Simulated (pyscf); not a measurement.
## Routes from CH₃• (SMILES [CH3]) + CH₃• (SMILES [CH3])

Candidate steps break at most two bonds and form at most two. Each was searched with GFN2-xTB (tblite) first. Optimised with ωB97X-D3(BJ)/def2-SVP in PySCF. MP2 and CC: frozen core, UHF for open shells. ΔMP2 is the change of the MP2 total energy from the triple- to the quadruple-zeta basis. Energies: CCSD(T)/def2-TZVPP + ΔMP2(QZVPP), kcal/mol, from the separated reactants, triplet surface; ΔG‡ with ideal gas, 1 atm, RRHO with modes under 100 cm⁻¹ raised to 100, one conformer, R ln 2 for chiral ones without a mode under 150 cm⁻¹.

```csv
products,type,ΔE‡,ΔE,ΔG‡ 298 K,ΔG‡ 900 K,ν‡ (cm⁻¹)
CH₄ + CH₂ [triplet],hydrogen abstraction,17.1,+4.3,23.9,39.5,1562i
•H₂C–CH₃ + H•,substitution at C,63.4,+12.1,71.5,90.2,710i
```

On the singlet surface, which is not covered here, two methyl radicals combine to ethane without a barrier, and these triplet barriers do not apply there. Plain bond fissions and candidates not yet searched are not listed either, and one of them may be faster. Each barrier is that of the saddle found; lower ones may exist. The CCSD(T) − MP2 part came from the unnamed code, without density fitting, on the same reference.
